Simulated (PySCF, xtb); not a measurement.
Homolysis of single bonds, series acetyl-X. Isolated molecules, 0 K electronic values unless said otherwise. One relaxed conformer stands for each flexible species; it need not be the lowest. Strings in code marks are SMILES.

Quantity: homolytic bond dissociation enthalpy at 298 K (no spin–orbit term), in kJ/mol. Enthalpy corrections at 298 K come from GFN2-xTB frequencies (xtb).

A: C–O bond of `CC(=O)O` (O–C–O–H torsion 0°), giving `C[C]=O` and `[OH]`
B: C–C bond of `C[C](=O)[GeH3]`, giving `O=[C][GeH3]` and `[CH3]`
C: C–C bond of `CC(=O)O` (O–C–O–H torsion 0°), giving `O=[C]O` (O–C–O–H torsion 0°) and `[CH3]`

Question: Put the candidates in order of homolytic bond dissociation enthalpy at 298 K (no spin–orbit term), lowest first, for PBE-D3(BJ)/def2-TZVP (PySCF).

Answer: B (314.9 kJ/mol), C (391.0 kJ/mol), A (469.9 kJ/mol)
